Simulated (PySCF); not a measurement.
Gas-phase reaction: 4 N + 2 C4H6 (butadiene) → 4 HCN + C4H8 (1-butene)

Method: PySCF energies (xtb for GFN2) plus ideal-gas RRHO corrections (1 bar). The comparison is the NASA 1993 polynomial table, which mixes measured and estimated data. † marks an energy on the PBE0/def2-TZVP geometry and frequencies; other levels use their own. CCSD(T) freezes the core. Open shells (unrestricted): N (multiplicity 4); the rest are closed-shell singlets. GFN2 has no spin-polarisation term. CCSD(T) isn't extrapolated to the basis-set limit.

Levels: a) PBE/def2-TZVP†; b) PBE0/def2-TZVP; c) M06-2X/def2-TZVP†; d) CCSD(T)/def2-SVP†; e) GFN2-xTB.

Q: Order the levels by the distance of their ΔH°(298 K) from the table for this reaction, closest first.

A: c (-4 kJ), b (+48 kJ), a (-118 kJ), d (+155 kJ), e (-1283 kJ)

The table gives -1571 kJ. The order holds for this reaction alone, and for the 1993 entries, some of which have been revised since.
